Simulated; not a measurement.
Rock-salt SrTe, treated with r²SCAN (PAW).

Numerical settings: plane-wave cutoff 500 eV, 10×10×10 k mesh, Fermi–Dirac smearing 0.05 eV, scalar-relativistic PAW data made under PBE.

Cell (relaxed at this level):

SrTe is modelled in the cubic space group Fm-3m (No. 225), the rock salt structure, Pearson symbol cF8. Conventional cell: a = 6.706 Å, b = 6.706 Å, c = 6.706 Å, α = 90.00°, β = 90.00°, γ = 90.00°. Sr on 4a is coordinated by 6 Te at 3.353 Å (octahedral). Te on 4b sees 6 Sr at 3.353 Å (octahedral). (Neighbours: up to the widest gap in distance over summed covalent radii, below 1.35, at either atom; cation-cation and far metal-metal contacts left out.)
(The calculation used a cell of 2 atoms; values per cell refer to that cell.)

**Question.** Estimate the band gap that the calculation returns.

**Answer.** 
band gap: 2.17 eV (on the SCF k mesh)

Spin–orbit coupling is not included; with these elements it can move the gap by several tenths of an eV or more.

Static lattice: no zero-point or thermal effects.

The result took around 40 core-seconds (rough).
